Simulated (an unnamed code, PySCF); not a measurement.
Pulling on the O3–H5 bond in CH2O2 (SMILES O=CO) (multiplicity 1 held, fragments rigid). Energies count from the point at 0.972 Å.
Geometry at that point (charge 0, multiplicity 1):
| atom | x (Å) | y (Å) | z (Å) |
|---|---|---|---|
| O | -0.6135 | 0.9760 | 0.1578 |
| C | -0.3736 | -0.1900 | 0.0351 |
| O | 0.8480 | -0.7119 | -0.1686 |
| H | -1.1167 | -0.9967 | 0.0714 |
| H | 1.4829 | 0.0235 | -0.1960 |

U- levels take the lowest unrestricted solution at each point, which mixes spins at long bonds. Active spaces are followed from a long bond inwards. Levels need not reach the same state.

Frozen-core correlation. Rows in 3-21G, 6-31G* carry no dispersion term and start afresh at each structure (6-31G* with six Cartesian d functions). MP2/6-31G* freezes PySCF's default core.

The values were computed with the unnamed code (Gaussian basis) for Hartree–Fock, density functionals and correlated methods; PySCF for 3-21G rows, 6-31G* rows. Each number belongs to the level named beside it.

Other levels give for the energy at R = 3.110 Å: U-PBE/cc-pVTZ 481.6; U-B3LYP/cc-pVTZ 490.9; U-wB97X-V/cc-pVTZ 498.3; FIC-MRCISD+Q on CASSCF(4,3)/cc-pVTZ 498.7 kJ/mol.

**Question.** What do these common cheap choices give for the same quantity: R-HF/3-21G, R-HF/6-31G*, U-HF/6-31G*, R-B3LYP/6-31G*, U-B3LYP/6-31G*, R-MP2/6-31G*?

**Answer.** R-HF/3-21G 911.9; R-HF/6-31G* 901.7; U-HF/6-31G* 350.9; R-B3LYP/6-31G* 644.6; U-B3LYP/6-31G* 474.4; R-MP2/6-31G* 539.6 kJ/mol. They span 350.9 to 911.9 kJ/mol.

Doubts at one or more of the structures used: a restricted determinant that unrestricted orbitals would lower (R-HF/3-21G, R-HF/6-31G*, R-B3LYP/6-31G*, R-MP2/6-31G*); a spin-contaminated determinant (U-HF/6-31G*, U-B3LYP/6-31G*, U-PBE/cc-pVTZ, U-B3LYP/cc-pVTZ, U-wB97X-V/cc-pVTZ); active orbitals that take no part (FIC-MRCISD+Q on CASSCF(4,3)/cc-pVTZ).

The unnamed code is a first-principles code.
